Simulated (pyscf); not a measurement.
Single points on ωB97X-D3(BJ)/def2-SVP structures (PySCF, gas phase). Correlated levels are frozen-core, on RHF or UHF. ΔMP2 is the change of the MP2 total energy from the triple- to the quadruple-zeta basis.

How much does it cost (ΔH, 298 K, CCSD(T)/def2-TZVPP + ΔMP2(QZVPP)) to split `[O]=[Hf]([OH])[SH]` at its Hf–S bond into [O=Hf–OH]• + SH•?

Hf–S to [O=Hf–OH]• + SH•: 87.2 kcal/mol. The radicals are drawn with the spin at the cut bond; how far it spreads was not checked. Other isomers of [O=Hf–OH]• were not searched in full and may lie lower. The CCSD(T) − MP2 part came from the unnamed code, without density fitting, on the same reference. The frozen core leaves the outer d or s,p core shells of the metals and heavy elements correlated in the MP2 and CC values, and def2-TZVPP describes them poorly, which can shift differences by a few kcal/mol. Left out: the spin-orbit lowering of SH. Open-shell species with a d-block atom are single-reference here; other states, and whether the spin sits on metal or ligand, were not checked. Elements past Kr carry the def2 core potentials, without spin-orbit coupling.
